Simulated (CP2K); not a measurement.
# GFN2-xTB run of AlHClO (SMILES [O][AlH][Cl])

What is the energy change on altering one bond length of AlHClO at GFN2-xTB? 

Program for the calculation: CP2K 2026.2.

1 further run of the same task is left out (it didn't finish).

## (1) Starting point

AlHClO: 4 atoms, total charge 0, spin state doublet. As SMILES, `[O][AlH][Cl]`. Geometry: relaxed at PBE0-D4/def2-TZVP.

Bond lengths: O1–Al2 1.729 Å, Al2–Cl3 2.081 Å, Al2–H4 1.566 Å. Angles: O1–Al2–Cl3 116.2°, O1–Al2–H4 118.8°, Cl3–Al2–H4 125.0°.

## (2) Energy and forces at GFN2-xTB

The input, run.inp:

```
&GLOBAL
   PROJECT_NAME run
   RUN_TYPE ENERGY_FORCE
   PRINT_LEVEL MEDIUM
&END GLOBAL

&FORCE_EVAL
   METHOD QUICKSTEP
   &DFT
      MULTIPLICITY 2
      LSD T
      &QS
         METHOD XTB
         EPS_DEFAULT 1.0E-10
         &XTB
            GFN_TYPE TBLITE
            &TBLITE
               METHOD GFN2
            &END TBLITE
            CHECK_ATOMIC_CHARGES F
         &END XTB
      &END QS
      &POISSON
         PERIODIC NONE
         POISSON_SOLVER ANALYTIC
      &END POISSON
      &SCF
         SCF_GUESS ATOMIC
         EPS_SCF 1.0E-07
         MAX_SCF 150
         ADDED_MOS 8
         &DIAGONALIZATION
            ALGORITHM STANDARD
         &END DIAGONALIZATION
         &MIXING
            METHOD DIRECT_P_MIXING
            ALPHA 0.4
         &END MIXING
         &SMEAR ON
            METHOD FERMI_DIRAC
            ELECTRONIC_TEMPERATURE [K] 300
         &END SMEAR
      &END SCF
      &PRINT
         &MOMENTS
            PERIODIC F
            REFERENCE COM
            MAX_MOMENT 1
         &END MOMENTS
         &MO ON
            ENERGIES T
            OCCUPATION_NUMBERS T
            NDIGITS 6
            &EACH
               QS_SCF 0
            &END EACH
            ADD_LAST NUMERIC
         &END MO
         &HIRSHFELD OFF
         &END HIRSHFELD
      &END PRINT
   &END DFT
   &SUBSYS
      &CELL
         ABC 18.8 18.2 18.5
         PERIODIC NONE
      &END CELL
      &COORD
         O      9.867350     8.013400    10.509700
         Al     9.695150     9.098300     9.174700
         Cl     8.003550     8.838700     7.990300
         H     10.796450    10.186600     8.941300
      &END COORD
   &END SUBSYS
   &PRINT
      &FORCES ON
      &END FORCES
   &END PRINT
&END FORCE_EVAL
```

The run is started by

```sh
$ OMP_NUM_THREADS=1 cp2k.psmp run.inp > run.out
```

Standard output:

```text
CP2K| version string:                                       CP2K version 2026.2
[...]
 GLOBAL| Method name                                                        CP2K
[...]
 GLOBAL| Run type                                                   ENERGY_FORCE
[...]
                             - Atoms:                                          4
[...]
                             - Spherical basis functions:                     23
[...]
 Number of electrons:                                                          9
[...]
  *** SCF run converged in    47 steps ***
[...]
  Fermi energy:                                                -0.44328156683890
[...]
 TB_DIPOLE| Moment [Debye]          0.40939278       1.82003890      -1.63359223
 TB_DIPOLE| Derivative [a.u.]       0.00000000       0.00000000       0.00000000
[...]
 ENERGY| Total FORCE_EVAL ( QS ) energy [hartree]            -10.217501578215924
 FORCES| Atomic forces [hartree/bohr]
 FORCES|   Atom     x               y               z               |f|
 FORCES|      1 -5.59432318E-03  2.97981879E-02 -3.74188601E-02   4.81601448E-02
 FORCES|      2 -2.34140307E-03 -3.12918512E-02  3.21658969E-02   4.49367003E-02
 FORCES|      3  1.55600796E-02  4.67038774E-03  8.39980246E-03   1.82889387E-02
 FORCES|      4 -7.62435334E-03 -3.17672445E-03 -3.14683922E-03   8.83883132E-03
 FORCES| Sum     2.60208521E-18  3.90312782E-18 -4.59701721E-17
 FORCES| Total atomic force                                       4.62088950E-17
[...]
```

Wall time 0.34 s (1 thread of Arm Neoverse V1, shared host).

## (3) The distorted shape, same level

The input, gas.inp:

```
&FORCE_EVAL
    METHOD Quickstep
    &DFT
        MULTIPLICITY 2
        LSD T
        # Quickstep
        &QS
            METHOD XTB
            EPS_DEFAULT 1.0E-10
            &XTB
                GFN_TYPE TBLITE
                &TBLITE
                    METHOD GFN2
                &END TBLITE
                CHECK_ATOMIC_CHARGES F
            &END XTB
        &END QS
        &POISSON
            PERIODIC NONE
            POISSON_SOLVER ANALYTIC
        &END POISSON
        # self-consistent field
        &SCF
            SCF_GUESS ATOMIC
            EPS_SCF 1.0E-07
            MAX_SCF 150
            ADDED_MOS 8
            &DIAGONALIZATION
                ALGORITHM STANDARD
            &END DIAGONALIZATION
            &MIXING
                METHOD DIRECT_P_MIXING
                ALPHA 0.4
            &END MIXING
            &SMEAR ON
                METHOD FERMI_DIRAC
                ELECTRONIC_TEMPERATURE [K] 300
            &END SMEAR
        &END SCF
        # extra output
        &PRINT
            &MOMENTS
                PERIODIC F
                REFERENCE COM
                MAX_MOMENT 1
            &END MOMENTS
            &MO ON
                ENERGIES T
                OCCUPATION_NUMBERS T
                NDIGITS 6
                &EACH
                    QS_SCF 0
                &END EACH
                ADD_LAST NUMERIC
            &END MO
            &HIRSHFELD OFF
            &END HIRSHFELD
        &END PRINT
    &END DFT
    &SUBSYS
        &CELL
            ABC 19.9 19.3 18.5
            PERIODIC NONE
        &END CELL
        &COORD
            O      9.866701     8.019251    10.509700
            Al     9.694501     9.104151     9.174700
            Cl     8.002901     8.844551     7.990300
            H     11.897099    11.280749     8.707900
        &END COORD
    &END SUBSYS
    # extra output
    &PRINT
        &FORCES ON
        &END FORCES
    &END PRINT
&END FORCE_EVAL

&GLOBAL
    PROJECT_NAME gas
    RUN_TYPE ENERGY_FORCE
    PRINT_LEVEL MEDIUM
&END GLOBAL
```

The run is started by

```sh
$ OMP_NUM_THREADS=1 cp2k.psmp -i gas.inp -o gas.out
```

Standard output:

```text
CP2K| version string:                                       CP2K version 2026.2
[...]
 GLOBAL| Method name                                                        CP2K
[...]
 GLOBAL| Run type                                                   ENERGY_FORCE
[...]
 GENERATE| WARNING:: No connections detected for Hydrogen - Atom Nr:         4 !
 GENERATE|  Preliminary Number of Bonds generated:                             0
 GENERATE|  Achieved consistency in connectivity generation.
[...]
                             - Atoms:                                          4
[...]
                             - Spherical basis functions:                     23
[...]
 Number of electrons:                                                          9
[...]
  *** SCF run converged in    73 steps ***
[...]
  Fermi energy:                                                -0.41329208424911
[...]
 TB_DIPOLE| Moment [Debye]          0.75383779       2.85592759      -2.46662116
 TB_DIPOLE| Derivative [a.u.]       0.00000000       0.00000000       0.00000000
[...]
 ENERGY| Total FORCE_EVAL ( QS ) energy [hartree]            -10.151006404419137
 FORCES| Atomic forces [hartree/bohr]
 FORCES|   Atom     x               y               z               |f|
 FORCES|      1  8.02722359E-03  5.33326017E-02 -5.13143834E-02   7.44443999E-02
 FORCES|      2 -1.68851558E-02 -6.00016743E-02  5.09156731E-02   8.04842541E-02
 FORCES|      3  1.85825171E-02  1.50409476E-02 -3.09379444E-04   2.39089055E-02
 FORCES|      4 -9.72458488E-03 -8.37187514E-03  7.08089823E-04   1.28513515E-02
 FORCES| Sum    -1.90819582E-17  8.67361738E-18  2.27682456E-17
 FORCES| Total atomic force                                       3.09474680E-17
[...]
```

Wall time 0.42 s (1 thread of Arm Neoverse V1, shared host).

## (4) Outcome

At GFN2-xTB:

| quantity | value |
| --- | --- |
| first shape: total energy | -10.21750 Eh |
| first shape: dipole moment (from atomic charges alone) | 2.48 D |
| first shape: HOMO energy (highest over α and β) | -12.17 eV |
| first shape: LUMO energy (lowest over α and β) | -11.95 eV |
| first shape: largest force on an atom | 2.476 eV/Å |
| distorted shape: total energy | -10.15101 Eh |
| distorted shape: dipole moment (from atomic charges alone) | 3.85 D |
| distorted shape: HOMO energy (highest over α and β) | -11.60 eV |
| distorted shape: LUMO energy (lowest over α and β) | -10.89 eV |
| distorted shape: largest force on an atom | 4.139 eV/Å |
| energy change with the Al2–H4 bond stretched from 1.566 to 3.132 Å | 1.809 eV |

What this shows: With the Al2–H4 bond stretched from 1.566 to 3.132 Å the energy rises by 1.81 eV (175 kJ/mol). The first shape isn't relaxed at this level, so the change isn't measured from a minimum. The largest force (first shape) is 2.48 eV/Å: the shape isn't a stationary point for this species at this level. The dipole (first shape) comes from point charges on the atoms alone, without atomic dipoles, so it is partial. The dipole (distorted shape) comes from point charges on the atoms alone, without atomic dipoles, so it is partial.
